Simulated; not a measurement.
A run for the program: R-B3LYP/def2-TZVPPD on PH3 (SMILES P) with ghost functions. Files ending in .json are basis or fitting sets from the Basis Set Exchange.

Input:
```yaml
crystal:
  periodic: [false, false, false]
  atoms:
    - {symbol: P, position_ang: [0.04043128, 0.05544061, 3.26339921]}
    - {symbol: H, position_ang: [-0.22081995, 0.80297013, 4.44207672]}
    - {symbol: H, position_ang: [0.89412677, 1.04675256, 2.71766025]}
    - {symbol: H, position_ang: [-1.10658463, 0.54707564, 2.59110691]}
basis:
  gaussian:
    orbitals: def2-TZVPPD.json
    ghost_atoms:
      - {symbol: Cl, position_ang: [0.43620900, -0.61606929, -0.34371464]}
      - {symbol: H, position_ang: [0.24392433, 0.36085917, -1.15171167]}
hamiltonian:
  xc: {name: B3LYP}
scf: {lower_state_search: off}
```

Task: What total energy does the run end on?

Result: -343.1778 hartree.
